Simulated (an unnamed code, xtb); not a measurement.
**Relative energy of two structures of CH3NSi−**

Structure X: a doublet given by its coordinates. Structure Y: the doublet with the links of `[N-]=[C][SiH3]`. Both are isolated ions in the gas phase, relaxed with BLYP-D3(BJ)/def2-SVPD.

X (Å):

```xyz
6

C    -1.2312   -1.6971    1.3053
N    -0.4616   -0.7549    0.8519
Si    0.3047   -0.6159   -0.7670
H    -1.6657   -2.5180    0.6698
H    -1.4941   -1.7591    2.3881
H     0.4658    0.9442   -0.7376
```

Close contacts (Å): C1–N2 1.30, N2–Si3 1.80, C1–H4 1.13, C1–H5 1.12, Si3–H6 1.57.

Y (Å):

```xyz
6

C    -1.2176   -2.4584    0.7566
N    -1.7200   -3.4184    1.2478
Si   -0.5605   -0.5393    0.7156
H     0.8540   -0.8441    0.2527
H    -1.3026   -0.1228   -0.5428
H    -0.2924    0.9374    1.3280
```

Question: Estimate which is lower in electronic energy at CCSD(T)/def2-SVPD, and by roughly how much.

Answer: The CCSD(T)/def2-SVPD calculation puts structure Y lower, by 9.2 kcal/mol.

How the difference moves with the method:

```json
{"level": "GFN2-xTB", "geometry": "GFN2-xTB", "E(Y) − E(X) (kcal/mol)": "−20.6", "departure from the last row (kcal/mol)": "−11.4", "job, with rough time for the two": "optimisation"}
{"level": "HF/STO-3G", "geometry": "GFN2-xTB", "E(Y) − E(X) (kcal/mol)": "−3.5", "departure from the last row (kcal/mol)": "+5.7", "job, with rough time for the two": "single point, 0.42 s"}
{"level": "r2SCAN-D4/def2-SVPD", "geometry": "GFN2-xTB", "E(Y) − E(X) (kcal/mol)": "−3.3", "departure from the last row (kcal/mol)": "+5.9", "job, with rough time for the two": "single point, 3.8 s"}
{"level": "BLYP-D3(BJ)/def2-SVPD", "geometry": "BLYP-D3(BJ)/def2-SVPD", "E(Y) − E(X) (kcal/mol)": "−5.9", "departure from the last row (kcal/mol)": "+3.4", "job, with rough time for the two": "optimisation, 49 s"}
{"level": "HF/def2-SVPD", "geometry": "BLYP-D3(BJ)/def2-SVPD", "E(Y) − E(X) (kcal/mol)": "−7.1", "departure from the last row (kcal/mol)": "+2.2", "job, with rough time for the two": "part of the CCSD(T) run"}
{"level": "MP2/def2-SVPD", "geometry": "BLYP-D3(BJ)/def2-SVPD", "E(Y) − E(X) (kcal/mol)": "−18.1", "departure from the last row (kcal/mol)": "−8.8", "job, with rough time for the two": "part of the CCSD(T) run"}
{"level": "CCSD(T)/def2-SVPD", "geometry": "BLYP-D3(BJ)/def2-SVPD", "E(Y) − E(X) (kcal/mol)": "−9.2", "departure from the last row (kcal/mol)": "", "job, with rough time for the two": "single point, 17 s"}
```

None of the levels shown reverses the order. The largest departure from CCSD(T)/def2-SVPD is that of GFN2-xTB, 11.4 kcal/mol.

With harmonic frequencies from BLYP-D3(BJ)/def2-SVPD (ideal gas, rigid rotor, one conformer each, 298.15 K, 1 atm): on the last row, ΔE + ΔZPE = −12.7, ΔH = −12.5, ΔG = −13.0 kcal/mol.

Open shells are spin-unrestricted, with notable spin contamination under HF/STO-3G, HF/def2-SVPD, MP2/def2-SVPD, CCSD(T)/def2-SVPD. The correlated steps freeze 7 core orbitals. Mirror images aren't counted in ΔG. Programs: unnamed code, xtb 6.7.1; the last row on 2 threads of Intel(R) Xeon(R) Platinum 8259CL CPU @ 2.50GHz (Skylake/Cascade Lake) on a shared host.
